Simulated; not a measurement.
Input (PBE0/def2-TZVP):

Input:
```yaml
crystal:
  periodic: [false, false, false]
  atoms:
    - {symbol: S, position_ang: [-0.00000000, -0.00000000, -1.55168481]}
    - {symbol: C, position_ang: [0.00000000, 0.00000000, 0.00000000]}
    - {symbol: S, position_ang: [0.00000000, 0.00000000, 1.55168481]}
basis:
  gaussian:
    orbitals: def2-TZVP
hamiltonian:
  xc: {name: PBE0}
total_charge: 1
magnetization: {spin_polarized: true, initial_magnetization: 1}
```

End of the output:

```
integrals: 0.03 GiB planned
722 factors; their error is unknown
mean field: 0.39 GiB planned
mean field evaluation 1: about -22681.3966 eV, gradient 4.3e1 eV
mean field evaluation 2: about -22662.0675 eV, gradient 6.8e1 eV
mean field evaluation 4: about -22689.7810 eV, gradient 1.7e0 eV
mean field evaluation 8: about -22689.7979 eV, gradient 5.1e-2 eV
mean field evaluation 16: about -22689.8506 eV, gradient 3.6e-5 eV
mean field -22689.85055723 eV, -833.8366282450 hartree, gradient 3.7e-5 eV, S^2 0.794298; 0 other end points of the search recorded, 0 dependent functions left out
reference -22689.85057920 eV, -833.8366290525 hartree; 19, 18 occupied and 86, 87 virtual orbitals, 722 factors
Total energy: -22689.85057920 eV, -833.8366290525 hartree
```
